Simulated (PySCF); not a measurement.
Species: N-cyanomethanimine, C2H2N2.
Numbering: `[CH2:1]=[N:2][C:3]#[N:4]` (hydrogens: H5, H6 on C1)

Geometry (PBE0-D3(BJ)/def2-TZVP, Å), atoms numbered from 1 in this order:
```
atom  x, y, z in Å
C1    -0.8879    0.0622    0.3118
N2     0.1711   -0.6374    0.2991
C3     1.2442   -0.2154   -0.3716
N4     2.2229    0.0600   -0.9207
H5    -1.7400   -0.3172    0.8697
H6    -0.9862    1.0178   -0.2067
```

All values: wB97X-D/pcSseg-2 (PySCF, non-relativistic), on one gas-phase PBE0-D3(BJ)/def2-TZVP geometry that isn't relaxed in the solvent. The solvent is an IEF-PCM continuum (van der Waals radii × 1.2). The model holds no explicit solvent molecules, cavitation or dispersion.

Gas phase at wB97X-D/pcSseg-2: HOMO -10.48 eV, LUMO -0.72 eV, dipole 4.64 D.

Task: What does the continuum do to the energy, the frontier levels and the dipole at wB97X-D/pcSseg-2 in chloroform?

Result: 
| solvent | ε | E(solvent) − E(gas) (kJ/mol) | polarisation term (kJ/mol) | distortion of the solute (kJ/mol) | HOMO (eV) | LUMO (eV) | dipole (D) |
| --- | --- | --- | --- | --- | --- | --- | --- |
| chloroform | 4.711 | -24.36 | -29.57 | 5.21 | -10.45 | -0.44 | 5.79 |

The first energy column is the sum of the next two and covers electrostatics alone.

Task: Which radius a makes the point-dipole formula ΔE = −[(ε − 1)/(2ε + 1)]·μ²/a³ give the value in chloroform, with the gas-phase dipole?

Result: μ = 1.825 au and |ΔE| = 0.00928 Eh give a = 2.67 Å; the farthest nucleus lies 2.40 Å from the centroid of the nuclei. The formula assumes a rigid point dipole at the centre of a sphere.

Task: Give the dipole vector in the frame of the coordinates (D, pointing from negative to positive charge), gas and chloroform.

Result: Gas (-4.39, 0.83, 1.26), solvent (-5.48, 1.02, 1.58). Its length changes by +25 % and its direction by less than 1°.

wB97X-D is run here without its empirical dispersion term; that term would change no orbital, density or response property at a fixed geometry.

Of two timed runs behind this (wB97X-D/pcSseg-2 NMR shielding; inputs of 6 atoms), the shorter needed 18 s of wall time and the longer 19 s, on one thread of Arm Neoverse N1. The hosts were shared, so the times are rough.
